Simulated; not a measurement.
A nudged elastic band was laid between two geometries of CH5B + FH (9 atoms, charge 0, multiplicity 1).

All numbers below come from an electronic-structure code, RKS PBE0-D4/def2-SVP.

* movable images: 7
* climbing image: yes
* spring: 5.0 eV/Å²
* optimiser: quadratic models (default)
* start path: through a guess of the saddle point
* force threshold: 0.05 eV/Å
* iteration limit: 60
* end points: relaxed

Image 0:

```xyz
9
Properties=species:S:1:pos:R:3
B 0.008 0.015 0.286
C 0.033 0.207 1.851
H -0.904 -0.044 2.376
H 0.888 -0.259 2.368
H 0.163 1.297 1.994
H 1.054 0.016 -0.323
H -1.011 0.256 -0.322
F -0.235 -2.022 0.307
H -0.352 -2.082 1.225
```

Image 8:

```xyz
9
Properties=species:S:1:pos:R:3
B -0.060 -0.445 -0.731
C -0.019 -0.130 2.537
H -0.930 0.072 3.115
H 0.845 -0.176 3.212
H 0.134 0.680 1.810
H 1.067 -0.012 -0.794
H -1.057 0.238 -0.760
F -0.212 -1.752 -0.647
H -0.124 -1.092 2.018
```

Question: Which bonds break or form, and what moves?

Answer: Bonds broken: B1–C2, F8–H9. Bonds formed: B1–F8, C2–H9. CH5B + FH becomes BFH2 + CH4.

Question: Give the energies along the band, and the barrier.

Answer: The forces met the threshold. The highest image is number 2 of 0 to 8, 0.49 eV above the first end and 1.93 eV above the last; the last end lies 1.44 eV below the first. A vibrational analysis at the climbing image gives one clearly imaginary mode, 1091i cm⁻¹: a first-order saddle point. The orbitals stay closed-shell, which can raise the energy where a bond breaks towards radicals; this wasn't checked here.

```tsv
image	path coordinate (Å)	energy (eV)	B1–C2 (Å)	F8–H9 (Å)	B1–F8 (Å)
0	0.00	0.00	1.58	0.93	2.05
1	0.52	0.11	1.60	0.95	1.92
2	1.04	0.49	1.71	1.14	1.64
3	1.49	-0.34	1.97	1.55	1.44
4	1.95	-1.06	2.33	1.88	1.35
5	2.41	-1.33	2.66	2.19	1.33
6	2.87	-1.42	2.96	2.48	1.32
7	3.32	-1.43	3.18	2.68	1.32
8	3.77	-1.44	3.28	2.75	1.32
```

Question: What is the geometry of the highest image?

Answer: 
```xyz
9
Properties=species:S:1:pos:R:3
B -0.020 -0.242 0.201
C -0.013 -0.024 1.896
H -0.941 -0.142 2.478
H 0.856 -0.350 2.487
H 0.108 1.063 1.750
H 1.075 -0.033 -0.260
H -1.009 0.240 -0.291
F -0.237 -1.863 0.268
H -0.176 -1.266 1.232
```

Question: What are the harmonic wavenumbers there?

Answer: 1091i, 151, 506, 580, 675, 723, 807, 897, 902, 1051, 1168, 1194, 1314, 1426, 1450, 2049, 2591, 2697, 3057, 3150, 3170 cm⁻¹.

Time of the run: 2.5 min on 2 threads of Arm Neoverse V1, with other jobs on the host, peak memory 0.13 GiB.
